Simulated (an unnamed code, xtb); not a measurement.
# Relative energy of two isomers of C5H7Cl

Structure I: `ClC1=CCCC1`, a singlet. Structure II: `C=C/C=C(\C)Cl`, a singlet. Both are isolated molecules in the gas phase, relaxed with B3LYP-D3(BJ)/def2-SVP; the shapes shown needn't be the lowest conformers.

I (Å):

```xyz
13

C     0.3654    1.5747    0.7980
C     0.2053    0.2571    0.6303
C     1.2627   -0.2889   -0.2990
C     2.2977    0.8638   -0.3844
C     1.5338    2.1421    0.0323
Cl   -0.6688    2.6189    1.7244
H    -0.6048   -0.3334    1.0604
H     0.8215   -0.5188   -1.2877
H     1.7106   -1.2289    0.0637
H     2.7626    0.9480   -1.3774
H     3.1054    0.6762    0.3401
H     1.1668    2.7222   -0.8344
H     2.1373    2.8328    0.6421
```

II (Å):

```xyz
13

C    -0.1950   -1.0179    0.7862
C     0.7027   -0.0330    0.6095
C     0.6491    0.9183   -0.4889
C     1.5248    1.9195   -0.7073
C     2.7298    2.2923    0.0954
Cl    1.2766    2.9627   -2.1018
H    -0.1205   -1.7133    1.6252
H    -1.0321   -1.1564    0.0950
H     1.5225    0.0651    1.3281
H    -0.1777    0.8045   -1.1958
H     2.8650    1.6272    0.9583
H     3.6368    2.2462   -0.5293
H     2.6424    3.3286    0.4607
```

Estimate which is lower in electronic energy at CCSD(T)/def2-SVP + ΔMP2/def2-TZVPP, and by roughly how much.

The CCSD(T)/def2-SVP + ΔMP2/def2-TZVPP calculation puts structure I lower, by 12.4 kcal/mol.

The same difference at several levels:

| level | geometry | E(II) − E(I) (kcal/mol) | departure from the last row (kcal/mol) | job, with rough time for the two |
| --- | --- | --- | --- | --- |
| GFN2-xTB | GFN2-xTB | +23.8 | +11.3 | optimisation |
| HF/STO-3G | GFN2-xTB | +43.9 | +31.5 | single point, 0.59 s |
| r2SCAN-D4/def2-SVP | GFN2-xTB | +13.1 | +0.7 | single point, 4.1 s |
| B3LYP-D3(BJ)/def2-SVP | B3LYP-D3(BJ)/def2-SVP | +10.9 | −1.6 | optimisation, 49 s |
| HF/def2-SVP | B3LYP-D3(BJ)/def2-SVP | +12.1 | −0.3 | part of the CCSD(T) run |
| MP2/def2-SVP | B3LYP-D3(BJ)/def2-SVP | +15.8 | +3.4 | part of the CCSD(T) run |
| CCSD(T)/def2-SVP | B3LYP-D3(BJ)/def2-SVP | +13.6 | +1.1 | single point |
| CCSD(T)/def2-SVP + ΔMP2/def2-TZVPP | B3LYP-D3(BJ)/def2-SVP | +12.4 |  | single point, 63 s |

As drawn, II has 1 C=C in place of 2 C–C. Structure I has a 5-membered ring, II no ring.

None of the levels shown reverses the order. The largest departure from CCSD(T)/def2-SVP + ΔMP2/def2-TZVPP is that of HF/STO-3G, 31.5 kcal/mol. The last row adds to CCSD(T) the change of the MP2 difference between the two basis sets, here −1.1 kcal/mol.

With thermal terms from frequencies at re-optimised GFN2-xTB minima (ideal gas, soft modes damped towards free rotors, one conformer each, 298.15 K, 1 atm): on the last row, ΔE + ΔZPE = +9.9, ΔH = +10.8, ΔG = +8.7 kcal/mol.

The correlated steps freeze 10 core orbitals. Run with the unnamed code, xtb 6.7.1; the last row on 2 threads of Intel(R) Xeon(R) Processor @ 2.70GHz on a shared host.
